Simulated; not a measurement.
Species: C4H5 (charge 0, doublet). It need not be the lowest isomer of its formula. 
Structure (B3LYP-D3(BJ)/def2-TZVP minimum search):
SMILES: [CH]1C=CC1
```xyz
9

C      0.0104    -0.7333     0.7405
C     -0.1536     0.6505     0.7726
C      0.1554    -0.7767    -0.6451
C     -0.0106     0.7416    -0.7489
H      0.0213    -1.4944     1.5091
H     -0.3171     1.3823     1.5486
H      0.3196    -1.5575    -1.3716
H      0.8622     1.2907    -1.1113
H     -0.8961     1.0863    -1.2889
```
Charge 0, spin multiplicity 2.

Computed values are from the program. Valence correlation only, unless marked. UHF or UKS for open shells. Spin-orbit coupling is left out. Non-relativistic. Basis-set limits of correlation are two-point, X^-3; Hartree-Fock from the larger set. The bracket is a focal-point correction in the basis named.

The UHF reference is spin-contaminated (<S^2> 0.21 over the pure value in the largest basis). 

### Question
What is the total energy at RI-MP2/CBS(cc-pVTZ,cc-pVQZ)+[CCSD(T)-MP2]/cc-pVTZ?

### Answer
-155.0989 Eh.

### Question
What is the T1 diagnostic at CCSD/cc-pVTZ?

### Answer
0.028.

### Question
What is the atomisation energy De at RI-MP2/CBS(cc-pVTZ,cc-pVQZ)+[CCSD(T)-MP2]/cc-pVTZ?

### Answer
899.7 kcal/mol.

### Question
What is the dipole moment at wB97M-V/def2-TZVPD?

### Answer
0.06 D.
